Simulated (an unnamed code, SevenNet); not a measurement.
## HgI (I4/mmm, No. 139): equilibrium lattice constant a by level of theory

No measured value is used here.

### Question
Put these levels in order of the equilibrium lattice constant a that they give for HgI (I4/mmm, No. 139), smallest first: LDA (unnamed code), PBE-D3(BJ) (unnamed code), SevenNet-0, SevenNet-l3i5.

### Answer
LDA (4.698 Å), PBE-D3(BJ) (4.865 Å), SevenNet-l3i5 (5.251 Å), SevenNet-0 (5.293 Å)

Density-functional levels without +SOC have no spin–orbit coupling. The unnamed code's density-functional and Hartree–Fock values are scalar-relativistic unless marked +SOC, with PAW data made under PBE.

Machine-learned potentials (SevenNet-0, SevenNet-l3i5) are trained on DFT data: a solid inside that data is no test of them.
